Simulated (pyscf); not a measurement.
Four-centre exchange: HO–Zn–OH + H₂S -> water (H₂O) + HO–Zn–SH

Gas phase, singlet surface, charge 0. Bonds broken: O1–Zn2, S6–H7. Bonds formed: O1–H7, Zn2–S6. Structures and frequencies: ωB97X-D3(BJ)/def2-SVP in PySCF.

Transition state (Å):

```xyz
8

O     -2.0578     0.1723     0.4577
Zn    -0.4203     0.6869    -0.3006
O      0.4909     1.5558    -1.5715
H     -2.8828    -0.0399     0.0089
H      1.4467     1.4801    -1.4815
S      0.2279    -0.6409     1.7455
H     -1.2136    -0.5265     1.3770
H      0.1957     0.4159     2.5812
```

One imaginary mode, 575i cm⁻¹; descent along it reached the two sides named, in the forms told below.

```csv
bond,change,reactant side (Å),saddle,product side
O1–Zn2,breaks,1.812,1.876,2.154
S6–H7,breaks,1.365,1.492,4.2
O1–H7,forms,1.936,1.430,0.965
Zn2–S6,forms,2.7,2.524,2.179
```

Electronic energies relative to the separated reactants (kJ/mol):

| level | barrier | reaction energy | reverse barrier |
|---|---|---|---|
| ωB97X-D3(BJ)/def2-TZVP | -22.6 | -65.5 | 42.9 |
| PBE/def2-TZVP | -21.7 | -57.2 | 35.5 |
| r²SCAN/def2-TZVP | -26.3 | -57.5 | 31.2 |
| B3LYP-D3(BJ)/def2-TZVP | -14.9 | -56.8 | 41.8 |
| PBE0-D3(BJ)/def2-TZVP | -26.4 | -65.1 | 38.7 |
| M06-2X/def2-TZVP | -27.7 | -61.9 | 34.2 |
| ωB97M-D3(BJ)/def2-TZVP | -11.1 | -58.7 | 47.6 |
| HF/def2-TZVP | 26.8 | -62.3 | 89.1 |

With ωB97M-D3(BJ)/def2-TZVP energies and thermal terms (ideal gas, 1 atm, RRHO with modes under 100 cm⁻¹ raised to 100, one conformer, R ln 2 for chiral ones without a mode under 150 cm⁻¹), in kJ/mol:

| T (K) | ΔH‡ | ΔG‡ | ΔH | ΔG |
|---|---|---|---|---|
| 298 | -12.7 | 30.1 | -51.5 | -53.0 |
| 600 | -11.4 | 73.2 | -51.2 | -54.7 |
| 900 | -8.6 | 114.9 | -51.6 | -56.4 |
| 1200 | -5.5 | 155.6 | -52.2 | -57.9 |

On the reactant side the descent ends in an adduct with a S–Zn contact, 43.6 kJ/mol under the separated species and 21.0 kJ/mol under the saddle at ωB97X-D3(BJ)/def2-TZVP. On the product side the descent ends in an adduct with a O–Zn contact (not fully relaxed), 64.6 kJ/mol under the separated species and 107.5 kJ/mol under the saddle at ωB97X-D3(BJ)/def2-TZVP. At ωB97X-D3(BJ)/def2-TZVP, PBE, r²SCAN, B3LYP-D3(BJ), PBE0-D3(BJ), M06-2X, ωB97M-D3(BJ) the saddle lies under the separated reactants, which points to a path from their complex (located at ωB97X-D3(BJ) alone). What is counted as formed (S–Zn) is already present as a longer contact in the reactant adduct; forming that adduct is a step of its own. What is counted as broken (O–Zn) persists as a longer contact in the product adduct; parting that adduct is a step of its own. This is the saddle that the search found; another between the same sides may lie lower. Elements up to Kr have no core potential and no relativistic terms here.
